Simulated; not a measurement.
System: HgS (P3₂21, No. 154). Method: r²SCAN+rVV10 (plane waves, PAW).

Numerical settings: plane-wave cutoff 560 eV, 12×12×4 k mesh (along the axes of the cell as run), Fermi–Dirac smearing 0.01 eV, scalar-relativistic PAW data made under PBE.

Shape and atoms are relaxed at each volume.

The direct gap at Γ against volume; x = 100 ln(V/23.848 Å³). One gap is withheld.

```csv
V (Å³/atom),x,gap (eV)
22.894,-4.08,1.537
23.371,-2.02,1.615
23.848,0.00,1.694
24.325,1.98,1.765
24.802,3.92,?
```

**Question.** Fit a straight line to the rows shown, give the volume deformation potential and predict the withheld gap.

**Answer.** Means of the 4 rows: x̄ = -1.030, ȳ = 1.6527 eV. Σ(x − x̄)(y − ȳ) = 0.7708 and Σ(x − x̄)² = 20.404, so the slope is 0.0378 eV per unit of x, and dE_g/d ln V = 3.8 eV. At x = 3.92: 1.6527 + (0.0378) × (3.92 − (-1.030)) = 1.840 eV. The run gives 1.835 eV, 0.005 eV below the line.

Spin–orbit coupling is not included.

Note: the bulk modulus comes from volumes at which shape and atoms were relaxed.
